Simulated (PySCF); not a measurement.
**Substituent chemical shifts**

Parent skeleton `[CH2:1]1[CH2:2][CH2:3]1`; one hydrogen on atom 1 is replaced by X. Hydrogens on one atom are averaged.

PySCF 2.14.0 with density-fitted response routines calculation with structure optimised with PBE0-D3(BJ)/def2-SVP and GIAO PBE0/pcSseg-1 shieldings; no solvent, fast rotation and ring inversion assumed for equivalent nuclei, a single conformation, no relativistic terms.

δ = σ(ref) − σ, references computed at the same level: 13C (σref 184.41) and 1H (σref 31.27) against TMS.

Parent (X = H): C1 -1.4, C2/C3 -1.4, H(C1) 0.26, H(C2)/H(C3) 0.26 ppm. Effects are Δδ = δ(X) − δ(H), positive for deshielding.

**Question.** Give Δδ (ppm) for X = CF3, NHCH3, CONH2, N-pyrrolidinyl, SCH3, SCF3, CH2NH2.

**Answer.** 
| X | SMILES | C1 | C2/C3 | H(C1) | H(C2)/H(C3) |
| --- | --- | --- | --- | --- | --- |
| CF3 | FC(F)(F)C1CC1 | +16.4 | +4.8 | +0.87 | +0.43 |
| NHCH3 | CNC1CC1 | +33.6 | +10.1 | +1.50 | +0.10 |
| CONH2 | NC(=O)C1CC1 | +15.6 | +11.0 | +0.45 | +0.51 |
| N-pyrrolidinyl | C1CCN(C2CC2)C1 | +36.4 | +10.8 | +1.40 | +0.14 |
| SCH3 | CSC1CC1 | +19.9 | +10.8 | +1.37 | +0.32 |
| SCF3 | FC(F)(F)SC1CC1 | +14.8 | +11.0 | +1.82 | +0.62 |
| CH2NH2 | NCC1CC1 | +15.9 | +5.6 | +0.63 | -0.09 |

**Question.** Which position responds most, and to which substituents?

**Answer.** C1: from +14.8 ppm with SCF3 to +36.4 ppm with N-pyrrolidinyl.

Run times: 8 timed runs behind this (PBE0/pcSseg-1 NMR shielding; inputs of 9 to 21 atoms) took 2.5 to 30 s of wall time each (median 13 s), on one thread of various AMD EPYC and Arm Neoverse processors (where recorded). Some hosts were shared, so the times are rough.
